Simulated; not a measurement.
Input:
A basis named .json is the Basis Set Exchange file of that set.

Input:
```yaml
crystal:
  periodic: [false, false, false]
  atoms:
    - {symbol: C, position_ang: [-0.00000000, -0.00000000, -1.11416072]}
    - {symbol: S, position_ang: [0.00000000, 0.00000000, 0.41781027]}
basis:
  gaussian:
    orbitals: cc-pV_D+d_Z.json
magnetization: {spin_polarized: false}
correlation: {method: ccsdt_q, electrons: outside_noble_gas}
```

Q: Which total energy does the run end on?

A: -435.61349 Eh (CCSDT(Q)/cc-pV(D+d)Z). The basis has 37 functions.
